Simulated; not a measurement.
# From CH4O4 to CF4: predicting a member

On one C centre, n of the OH ligands are replaced by F. The atomisation energy (no zero-point term) y in kJ/mol at CCSD(T)/CBS estimate. Shapes: PBE0-D4/def2-TZVP. Flexible molecules stand in one conformer, not always the lowest. Programs: an electronic-structure code.

| molecule | n | y (kJ/mol) |
| --- | --- | --- |
| CH4O4 | 0 | 3552 |
| CH3FO3 | 1 | ? |
| CHF3O | 3 | 2388 |
| CF4 | 4 | 1997 |

Q: Fit y = c + s·n to the known rows and predict CH3FO3.

A: 
1. Means of the 3 rows: n = 2.33333, y = 2645.7.
2. Σ(Δn)² = 8.6667, Σ(Δn·Δy) = -3367.7, so the slope is -3367.7/8.6667 = -388.58.
3. Intercept: 2645.7 − (-388.58) × 2.33333 = 3552.4. The largest residual of the fit is 1.3.
4. CH3FO3: 3552.4 + (-388.58) × 1 = 3164 kJ/mol.

The run gave 3162 kJ/mol, so the prediction is off by +2 kJ/mol, more than the largest residual. The steps are nearly additive. The slope is the difference between a C–F and a C–OH bond with the ligands’ own bonds. Other levels give for CH3FO3: BHLYP-D4/def2-TZVPP 2947; r2SCAN0-D4/def2-TZVPP 3061; wB97X-V/def2-TZVPP 3158 kJ/mol. The CBS estimate extrapolates MP2 from def2-TZVPP and def2-QZVPP and adds CCSD(T) − MP2 in the triple-zeta set, cores frozen.

Timing: 12 of the runs behind this (inputs of 5 to 9 atoms) took 1.6 to 9.5 s of wall time each (median 3.3 s), on 2 threads of Arm Neoverse V1 or Intel Xeon 6975P-C (where recorded). Some hosts were shared with other jobs. The program was a development build.
